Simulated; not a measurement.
Stretching the Al1–H2 bond in AlH3 (SMILES [AlH3]) (multiplicity 1 held, fragments rigid). Energies count from the point at 1.580 Å.
Geometry at that point (charge 0, multiplicity 1):
```xyz
4

Al     0.0000     0.0000     0.0000
H      1.5733    -0.1462    -0.0016
H     -0.9132    -1.2895     0.0010
H     -0.6601     1.4356     0.0006
```

Restricted levels (R-, RO-) in cc, def2 and unpolarised 6-31G sets keep to the state of the molecule at rest. Active spaces are followed from a long bond inwards. Full CI gives the lowest state of the spin. Levels need not reach the same state.

Correlated levels freeze the cores.

The values were computed with Gaussian orbitals.

Energies in kJ/mol.

| R (Å) | R-MP2/cc-pV(D+d)Z | R-CCSD(T)/cc-pV(D+d)Z | R-CCSDT(Q)/cc-pV(D+d)Z | SC-NEVPT2 on CASSCF(2,2)/cc-pV(D+d)Z | FCI/cc-pV(D+d)Z |
|---|---|---|---|---|---|
| 1.264 | 104 | 104 | 104 | 107 | 104 |
| 1.422 | 20 | 21 | 21 | 22 | 21 |
| 1.580 | 0 | 0 | 0 | 0 | 0 |
| 1.738 | 14 | 13 | 13 | 11 | 13 |
| 1.896 | 47 | 44 | 43 | 39 | 43 |
| 2.133 | 110 | 103 | 102 | 96 | 102 |
| 2.370 | 178 | 164 | 163 | 154 | 163 |
| 2.765 | 282 | 248 | 246 | 235 | 246 |
| 3.160 | 364 | 303 | 301 | 289 | 301 |
| 3.634 | 435 | 333 | 334 | 322 | 334 |
| 4.266 | 485 | 336 | 348 | 336 | 349 |
| 5.056 | 490 | 328 | 351 | 340 | 352 |

Doubts at one or more of the structures used: a restricted determinant that unrestricted orbitals would lower (R-MP2/cc-pV(D+d)Z, R-CCSD(T)/cc-pV(D+d)Z, R-CCSDT(Q)/cc-pV(D+d)Z); other coupled-cluster roots lie near (R-CCSD(T)/cc-pV(D+d)Z, R-CCSDT(Q)/cc-pV(D+d)Z); T1 above 0.05 (R-CCSD(T)/cc-pV(D+d)Z, R-CCSDT(Q)/cc-pV(D+d)Z).
